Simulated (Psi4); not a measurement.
# B2PLYP/def2-TZVP (density fitting with def2-universal-jkfit, density fitting for correlation, sweep point 3) run of LiCl (SMILES [Li][Cl])

Aim: the vertical singlet–triplet gap of LiCl at B2PLYP/def2-TZVP (density fitting with def2-universal-jkfit, density fitting for correlation, sweep point 3), from 2 runs. 

The results are computed with Psi4 1.11.

2 further runs of the same task are left out: 2 set aside as unsound or not needed.

### 1 The system as given

LiCl: 2 atoms, total charge 0, spin state singlet. As SMILES, `[Li][Cl]`. The shape is that of a PBE0-D4/def2-TZVP optimisation.

Bond lengths: Li1–Cl2 2.014 Å.

### 2 The energy at B2PLYP/def2-TZVP (density fitting with def2-universal-jkfit, density fitting for correlation, sweep point 3)

input.inp reads:

```
memory 1600 MB

molecule molecule1 {
  0 1
  Li     1.61960867    -0.57846406     0.81409401
  Cl    -1.61960867     0.57846406    -0.81409401
  units au
  symmetry c1
}

set reference rks
set puream true
set scf_type df
set dft_radial_points 99
set dft_spherical_points 590
set num_frozen_docc 5
set df_basis_scf def2-universal-jkfit

e, wfn = energy("b2plyp/def2-TZVP", return_wfn=True)
```

The run is started by

```
psi4 -i input.inp -o input.out -n 1
```

input.out (excerpt; [...] marks lines left out):

```text
[...]
  Running in c1 symmetry.
[...]
  Nuclear repulsion =   13.401573309362261
[...]
  Multiplicity = 1
[...]
  Nalpha       = 10
  Nbeta        = 10
[...]
    Number of basis functions: 51
[...]
   @DF-RKS iter   1:  -467.53590167511754   -3.08679e-01   7.38660e-03 DIIS/ADIIS
[...]
   @DF-RKS iter   7:  -467.59830635494603   -3.85631e-09   2.25147e-07 DIIS
[...]
    Orbital Energies [Eh]
    ---------------------
    Doubly Occupied:
       1A   -102.801999     2A     -9.808542     3A     -7.444662
       4A     -7.444288     5A     -7.444288     6A     -2.221948
       7A     -0.820552     8A     -0.329715     9A     -0.303838
      10A     -0.303838
[...]
  @DF-RKS Final Energy:  -467.59830635494603
   => Energetics <=
    Nuclear Repulsion Energy =             13.4015733093622611
    One-Electron Energy =                -673.8786621755275519
    Two-Electron Energy =                 207.2795593377728665
    DFT Exchange-Correlation Energy =     -14.4007768265535585
    Empirical Dispersion Energy =           0.0000000000000000
    VV10 Nonlocal Energy =                  0.0000000000000000
    Total Energy =                       -467.5983063549460326
[...]
 Multipole Moments:
 ------------------------------------------------------------------------------------
     Multipole            Electronic (a.u.)      Nuclear  (a.u.)        Total (a.u.)
 ------------------------------------------------------------------------------------
 L = 1.  Multiply by 2.5417464519 to convert [e a0] to [Debye]
 Dipole X            :          0.0000000            0.0000000            0.0000000
 Dipole Y            :          0.0000000           -0.0000000            0.0000000
 Dipole Z            :          4.0996255           -1.3020944            2.7975311
 Magnitude           :                                                    2.7975311
[...]
```

It took 4.2 s on 1 thread of Intel Xeon at 2.70GHz, shared host; peak memory 0.33 GiB.

### 3 The triplet at the same level

clli.inp reads:

```
memory 1600 MB

molecule {
  0 3
  Li     1.61960867    -0.57846406     0.81409401
  Cl    -1.61960867     0.57846406    -0.81409401
  units bohr
  symmetry c1
}

set globals {
  basis def2-TZVP
  reference uks
  puream true
  scf_type df
  dft_radial_points 99
  dft_spherical_points 590
  num_frozen_docc 5
  df_basis_scf def2-universal-jkfit
  maxiter 100
}

energy("b2plyp")
```

The run is started by

```
psi4 -i clli.inp -o clli.out -n 1
```

clli.out (excerpt; [...] marks lines left out):

```text
[...]
  Running in c1 symmetry.
[...]
  Nuclear repulsion =   13.401573309362261
[...]
  Multiplicity = 3
[...]
  Nalpha       = 11
  Nbeta        = 9
[...]
    Number of basis functions: 51
[...]
   @DF-UKS iter   1:  -467.40956250664425   -1.82340e-01   3.55377e-03 DIIS/ADIIS
[...]
   @DF-UKS iter   7:  -467.41818459275856   -1.77107e-08   2.54125e-07 DIIS
[...]
   @S^2 Observed:                2.005286896E+00
[...]
    Orbital Energies [Eh]
    ---------------------
    Alpha Occupied:
       1A   -103.033830     2A    -10.037669     3A     -7.691380
       4A     -7.668443     5A     -7.667868     6A     -2.207859
       7A     -1.049270     8A     -0.553442     9A     -0.512220
      10A     -0.490080    11A     -0.132001
    Alpha Virtual:
      12A      0.019654    13A      0.025500    14A      0.052357
      15A      0.126463    16A      0.312324    17A      0.335659
      18A      0.364809    19A      0.380525    20A      0.385071
      21A      0.385402    22A      0.403335    23A      0.413261
      24A      0.578186    25A      0.588950    26A      0.669614
[...]
  @DF-UKS Final Energy:  -467.41818459275856
   => Energetics <=
    Nuclear Repulsion Energy =             13.4015733093622611
    One-Electron Energy =                -670.2053824739507490
    Two-Electron Energy =                 203.7124506902299004
    DFT Exchange-Correlation Energy =     -14.3268261183999108
    Empirical Dispersion Energy =           0.0000000000000000
    VV10 Nonlocal Energy =                  0.0000000000000000
    Total Energy =                       -467.4181845927585641
[...]
 Multipole Moments:
 ------------------------------------------------------------------------------------
     Multipole            Electronic (a.u.)      Nuclear  (a.u.)        Total (a.u.)
 ------------------------------------------------------------------------------------
 L = 1.  Multiply by 2.5417464519 to convert [e a0] to [Debye]
 Dipole X            :          0.0000000            0.0000000            0.0000000
 Dipole Y            :          0.0000000           -0.0000000            0.0000000
 Dipole Z            :         -0.2262463           -1.3020944           -1.5283408
 Magnitude           :                                                    1.5283408
[...]
```

It took 5.1 s on 1 thread of Intel Xeon at 2.70GHz, shared host; peak memory 0.33 GiB.

### 4 Summary of results

Level: B2PLYP/def2-TZVP (density fitting with def2-universal-jkfit, density fitting for correlation, sweep point 3), 5 core orbitals frozen.

| quantity | value |
| --- | --- |
| singlet: total energy | -467.67187 Eh |
| singlet: HOMO energy (SCF part's orbitals) | -8.27 eV |
| singlet: LUMO energy (SCF part's orbitals) | -1.01 eV |
| singlet: HOMO–LUMO gap (SCF part's orbitals) | 7.26 eV |
| triplet: total energy | -467.47989 Eh |
| triplet: HOMO energy (SCF part's orbitals) (highest over α and β) | -3.59 eV |
| triplet: ⟨S²⟩ | 2.005 |
| vertical energy of the triplet above the singlet | 5.224 eV |

In words: At this shape the triplet lies 5.22 eV (504 kJ/mol) above the singlet.
